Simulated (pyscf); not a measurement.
H₂B–PH–SiH₃ + hydrogen (H₂) → H₂B–PH₂ + silane (SiH₄), a four-centre exchange (singlet surface; P–Si, H–H broken, H–P, H–Si formed). Structures and frequencies: ωB97X-D3(BJ)/def2-SVP in PySCF. Energies in kcal/mol from the separated reactants.

Small-basis levels: PySCF, no dispersion term, spherical d functions. AM1 to PM7: differences of heats of formation from MOPAC, which are fitted to 298 K values and so differ in kind from electronic energies by zero-point and thermal terms. Cost: rough CPU time at the saddle relative to B3LYP/6-31G*, from one job on a shared machine.

```
level                   barrier  reaction energy        cost
----------------------  -------  ---------------  ----------
HF/3-21G                   94.3             -0.6        0.07
HF/6-31G*                  88.5             -5.0         0.1
MP2/6-31G*                 80.3             +4.6         0.1
SVWN5/6-31G*                ___             +3.7           1
PBE/6-31G*                 60.7             +3.0           2
M06-2X/6-31G*              68.9             +2.3           2
PBE/def2-SVP               54.1             +1.2           2
B3LYP/def2-SVP             62.2             -2.3           1
AM1                        44.1             +6.5           –
PM3                        52.0            +21.7           –
PM6                       103.3           +143.3           –
PM7                         ___            +48.2           –
ωB97M-D3(BJ)/def2-TZVP      ___             +1.2           –
```

Some entries are withheld; supply them.


- SVWN5/6-31G*, barrier: 52.2
- PM7, barrier: 123.1
- ωB97M-D3(BJ)/def2-TZVP, barrier: 62.3

Against the last row the barrier runs from -18.2 (AM1) to +60.7 kcal/mol (PM7). At PM6 this geometry lies under one side, so the entry may be no barrier of that level: it is a single point on another level's saddle. ωB97M-D3(BJ)/def2-TZVP has limits of its own. At the saddle there is also a short H–Si contact that neither side keeps. One saddle was located; it need not be the lowest between these sides.
